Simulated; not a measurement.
# Nudged elastic band run: CH6BCl

Input file:

```yaml
crystal:
  periodic: [false, false, false]
  atoms:
    - { symbol: B, position_ang: [-0.21533, 0.493186, 0.224104] }
    - { symbol: Cl, position_ang: [-0.339052, 0.642612, 1.978459] }
    - { symbol: H, position_ang: [0.887052, 0.657554, -0.235518] }
    - { symbol: C, position_ang: [-1.461316, 0.19949, -0.652728] }
    - { symbol: H, position_ang: [-2.379771, -0.026364, -0.093776] }
    - { symbol: H, position_ang: [-1.644634, 1.086188, -1.289416] }
    - { symbol: H, position_ang: [-1.244176, -0.620184, -1.359514] }
    - { symbol: H, position_ang: [0.534364, -2.706722, 0.214215] }
    - { symbol: H, position_ang: [0.506063, -2.396359, 0.909777] }
basis:
  gaussian: { orbitals: cc-pVDZ }
hamiltonian:
  xc: pbe0
  dispersion: d4
neb:
  order_check: false
  images: 3
  f_tol: 0.05
  max_iterations: 60
  climbing: true
  final_atoms:
    - { symbol: B, position_ang: [-0.0271626, -0.45227924, -0.4527052] }
    - { symbol: Cl, position_ang: [-0.07783842, -0.20477086, 2.29410177] }
    - { symbol: H, position_ang: [0.94937789, 0.25962361, -0.52606875] }
    - { symbol: C, position_ang: [-1.44579474, 0.09190766, -0.80495829] }
    - { symbol: H, position_ang: [-2.28075143, -0.4846247, -0.37981953] }
    - { symbol: H, position_ang: [-1.59289658, 1.16507015, -0.61307764] }
    - { symbol: H, position_ang: [-1.51605454, -0.03605381, -1.9067431] }
    - { symbol: H, position_ang: [0.15207419, -1.64369831, -0.30593592] }
    - { symbol: H, position_ang: [0.48224623, -1.3657735, 2.39080965] }
  initial_path:
    images:
      - { positions_ang: [[-0.21533, 0.493186, 0.224104], [-0.339052, 0.642612, 1.978459], [0.887052, 0.657554, -0.235518], [-1.461316, 0.19949, -0.652728], [-2.379771, -0.026364, -0.093776], [-1.644634, 1.086188, -1.289416], [-1.244176, -0.620184, -1.359514], [0.534364, -2.706722, 0.214215], [0.506063, -2.396359, 0.909777]] }
      - { positions_ang: [[-0.10237189, 0.23583468, 0.10871062], [-0.14461874, 0.29423629, 2.09059361], [0.95838761, 0.30440086, -0.4279282], [-1.42472616, 0.11910645, -0.71695006], [-2.17818438, -0.45063697, -0.32436449], [-1.80005134, 1.01029386, -0.87090433], [-1.22416681, -0.26082661, -1.61683014], [0.28289962, -2.07446698, 0.3280551], [0.27603209, -1.8485406, 1.12522089]] }
      - { positions_ang: [[0.01058622, -0.02151663, -0.00668276], [0.04981452, -0.05413943, 2.20272822], [1.02972322, -0.04875227, -0.6203384], [-1.38813633, 0.03872291, -0.78117213], [-1.97659776, -0.87490993, -0.55495298], [-1.95546868, 0.93439972, -0.45239266], [-1.20415762, 0.09853079, -1.87414627], [0.03143524, -1.44221196, 0.4418952], [0.04600118, -1.30072219, 1.34066479]] }
      - { positions_ang: [[-0.00828819, -0.23689793, -0.22969398], [-0.01401195, -0.12945514, 2.248415], [0.98955056, 0.10543567, -0.57320358], [-1.41696553, 0.06531529, -0.79306521], [-2.12867459, -0.67976731, -0.46738625], [-1.77418263, 1.04973493, -0.53273515], [-1.36010608, 0.03123849, -1.89044469], [0.09175471, -1.54295514, 0.06797964], [0.2641237, -1.33324785, 1.86573722]] }
      - { positions_ang: [[-0.0271626, -0.45227924, -0.4527052], [-0.07783842, -0.20477086, 2.29410177], [0.94937789, 0.25962361, -0.52606875], [-1.44579474, 0.09190766, -0.80495829], [-2.28075143, -0.4846247, -0.37981953], [-1.59289658, 1.16507015, -0.61307764], [-1.51605454, -0.03605381, -1.9067431], [0.15207419, -1.64369831, -0.30593592], [0.48224623, -1.3657735, 2.39080965]] }
```

Launched with:

```bash
$ dft run input.yaml --threads 1 --pin off --max-ram 2048MiB --backend cpu --events-out ev --progress --plain --runs-dir out
```

Output, in part (warnings, iteration lines, the closing report on the highest movable image, with atoms numbered from 0):

```
NEB end point (image 0): max|allowed force component| = 1.422e-2 eV/Å (the criterion of neb.relax_end_points is 1.000e-2)
NEB end point (image 4): max|allowed force component| = 1.188e-2 eV/Å (the criterion of neb.relax_end_points is 1.000e-2)
NEB iter   1: max|band force component| = 5.565e0 eV/Å  barrier→ = 2.3593 eV  barrier← = 1.5502 eV  Δτ_max = 0.2000 Å  (119 SCF iters)
NEB iter   2: max|band force component| = 2.111e0 eV/Å  barrier→ = 1.5489 eV  barrier← = 0.7397 eV  Δτ_max = 0.2000 Å  (79 SCF iters)
NEB iter   3: max|band force component| = 1.180e0 eV/Å  barrier→ = 0.8958 eV  barrier← = 0.0867 eV  Δτ_max = 0.1663 Å  (86 SCF iters)
NEB iter   4: max|band force component| = 1.263e0 eV/Å  barrier→ = 0.9028 eV  barrier← = 0.0936 eV  Δτ_max = 0.0823 Å  (78 SCF iters)
NEB iter   5: max|band force component| = 4.678e-1 eV/Å  barrier→ = 0.8787 eV  barrier← = 0.0696 eV  CI = image 3  Δτ_max = 0.1607 Å  (81 SCF iters)
NEB iter   6: max|band force component| = 9.225e-1 eV/Å  barrier→ = 0.9251 eV  barrier← = 0.1159 eV  CI = image 3  Δτ_max = 0.0823 Å  (80 SCF iters)
NEB iter   7: max|band force component| = 7.842e-1 eV/Å  barrier→ = 0.9603 eV  barrier← = 0.1512 eV  CI = image 3  Δτ_max = 0.1312 Å  (82 SCF iters)
NEB iter   8: max|band force component| = 3.765e-1 eV/Å  barrier→ = 1.0089 eV  barrier← = 0.1998 eV  CI = image 3  Δτ_max = 0.1504 Å  (79 SCF iters)
NEB iter   9: max|band force component| = 7.720e-1 eV/Å  barrier→ = 1.0728 eV  barrier← = 0.2636 eV  CI = image 3  Δτ_max = 0.0738 Å  (80 SCF iters)
NEB iter  10: max|band force component| = 2.995e-1 eV/Å  barrier→ = 1.0382 eV  barrier← = 0.2291 eV  CI = image 3  Δτ_max = 0.0445 Å  (81 SCF iters)
NEB iter  11: max|band force component| = 1.385e-1 eV/Å  barrier→ = 1.0325 eV  barrier← = 0.2234 eV  CI = image 3  Δτ_max = 0.0469 Å  (83 SCF iters)
NEB iter  12: max|band force component| = 1.304e-1 eV/Å  barrier→ = 1.0296 eV  barrier← = 0.2204 eV  CI = image 3  Δτ_max = 0.0347 Å  (83 SCF iters)
NEB iter  13: max|band force component| = 7.464e-2 eV/Å  barrier→ = 1.0267 eV  barrier← = 0.2175 eV  CI = image 3  Δτ_max = 0.0180 Å  (82 SCF iters)
NEB iter  14: max|band force component| = 3.916e-2 eV/Å  barrier→ = 1.0255 eV  barrier← = 0.2164 eV  CI = image 3  Δτ_max = 0.0000 Å  (152 SCF iters)
Total energy: -14326.72403004 eV, -526.4973971016 hartree
Atom 0 at     0.006494    -0.338715    -0.074991 Å, force    -0.024148     0.019790    -0.026096 eV/Å
Atom 1 at    -0.116166    -0.096971     2.108439 Å, force     0.002888    -0.014367     0.006701 eV/Å
Atom 2 at     1.039530     0.218436    -0.332992 Å, force     0.011990    -0.004326     0.030748 eV/Å
Atom 3 at    -1.395496     0.014220    -0.677646 Å, force    -0.001920    -0.005613     0.017696 eV/Å
Atom 4 at    -2.223916    -0.586724    -0.274568 Å, force     0.001314     0.010488     0.002500 eV/Å
Atom 5 at    -1.633407     1.080286    -0.530886 Å, force     0.014750    -0.018562    -0.006828 eV/Å
Atom 6 at    -1.356848    -0.155658    -1.768648 Å, force    -0.003629    -0.013124    -0.004522 eV/Å
Atom 7 at     0.222264    -1.595046     0.086662 Å, force    -0.012261    -0.000662    -0.007097 eV/Å
Atom 8 at     0.100744    -1.210426     1.160233 Å, force     0.011015     0.026375    -0.013102 eV/Å
Dipole moment:    -0.063200    -0.197793    -0.157967 e Å
```

The forces met the threshold. Another band between the same ends (7 images) ends at a top of the same energy, where a vibrational analysis finds 1 clearly imaginary mode. So few images can step over the top or miss a turn of the path. The orbitals stay closed-shell, which can raise the energy where a bond breaks towards radicals; this wasn't checked here.

Final band (atoms are numbered from 1 in the order of the input):

| image | path coordinate (Å) | energy (kcal/mol) | B1–Cl2 (Å) | H8–H9 (Å) | B1–H8 (Å) |
| --- | --- | --- | --- | --- | --- |
| 0 | 0.00 | 0.0 | 1.77 | 0.76 | 3.29 |
| 1 | 0.91 | 0.5 | 1.77 | 0.76 | 2.69 |
| 2 | 1.83 | 6.3 | 1.81 | 0.77 | 1.90 |
| 3 | 2.74 | 23.6 | 2.20 | 1.15 | 1.28 |
| 4 | 4.22 | 18.7 | 2.76 | 2.73 | 1.21 |

Time of the run: 120 s on 1 thread of Arm Neoverse V1, with other jobs on the host, peak memory 0.14 GiB.
